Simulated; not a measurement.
Two structures of CH$_{6}$N$_{2}$O, singlet, reached by relaxing down either side of one saddle point (PBE0-D4/def2-TZVP). Energies are electronic, without zero-point energy. Computed with an electronic-structure code (basis: def2-TZVPP and def2-QZVPP); correlated methods freeze the cores. Extrapolation: Hartree–Fock as exp(−7.88 √X), correlation as X^−2.97. First:

H1  (0.288, -1.194, 0.317)
N2  (1.096, -0.616, 0.103)
C3  (0.874, 0.640, -0.325)
H4  (1.781, 1.174, -0.625)
N5  (-0.294, 1.160, -0.356)
H6  (-1.493, -0.169, 0.081)
O7  (-1.738, -1.084, 0.349)
H8  (1.997, -1.036, -0.016)
H9  (-0.268, 2.115, -0.688)
H10  (-2.244, -0.991, 1.159)
(Å)

Second:

```tsv
atom	x (Å)	y (Å)	z (Å)
H1	-0.6229	-1.3170	0.3757
N2	1.0681	-0.6377	0.1057
C3	0.9306	0.5651	-0.3055
H4	1.7679	1.1919	-0.6293
N5	-0.2649	1.1800	-0.3581
H6	-1.0922	0.6282	-0.1510
O7	-1.6061	-1.2580	0.3940
H8	2.0371	-0.9275	0.0938
H9	-0.3543	2.0674	-0.8127
H10	-1.8634	-1.4925	1.2875
```

(1) Which bonds change from the first to the second?

(2) Give the saddle point's structure and its height above each. (To be estimated.)

The T1 diagnostic stays at or below 0.016.

## Answers

(1) CH₄N₂ ([NH][CH][NH2]) + H₂O → CH₄N₂ ([NH][CH][NH2]) + H₂O; bonds formed: H1–O7, N5–H6; bonds broken: H1–N2, H6–O7.

(2) The calculation gives: 19.32 kcal/mol above the first and 19.32 kcal/mol above the second (CCSD(T) at an estimated basis limit (MP2 extrapolated from triple and quadruple zeta, plus CCSD(T) − MP2 in triple zeta)).
```json
{"atom": "H1", "x (Å)": "-0.1109", "y (Å)": "-1.1401", "z (Å)": "0.2984"}
{"atom": "N2", "x (Å)": "0.9654", "y (Å)": "-0.6949", "z (Å)": "0.0813"}
{"atom": "C3", "x (Å)": "0.8283", "y (Å)": "0.5508", "z (Å)": "-0.2983"}
{"atom": "H4", "x (Å)": "1.7042", "y (Å)": "1.1495", "z (Å)": "-0.5508"}
{"atom": "N5", "x (Å)": "-0.3716", "y (Å)": "1.0700", "z (Å)": "-0.3719"}
{"atom": "H6", "x (Å)": "-1.1574", "y (Å)": "0.2415", "z (Å)": "-0.0563"}
{"atom": "O7", "x (Å)": "-1.4364", "y (Å)": "-1.0135", "z (Å)": "0.2904"}
{"atom": "H8", "x (Å)": "1.8890", "y (Å)": "-1.0863", "z (Å)": "0.1259"}
{"atom": "H9", "x (Å)": "-0.4666", "y (Å)": "2.0233", "z (Å)": "-0.6727"}
{"atom": "H10", "x (Å)": "-1.8439", "y (Å)": "-1.1004", "z (Å)": "1.1542"}
```

Labels in which every atom is bracketed show which atoms are joined, not bond orders.

For scale, one of the runs: CCSD(T)/def2-TZVPP, 208 basis functions, launched by `dft run in.yaml --threads 4 --pin off --events-out ev --progress --plain --max-ram 9574MiB`. Time: 15 s of wall clock on 4 CPU threads of an AMD EPYC 9R45; the host was shared. Peak host memory: 3.1 GiB.
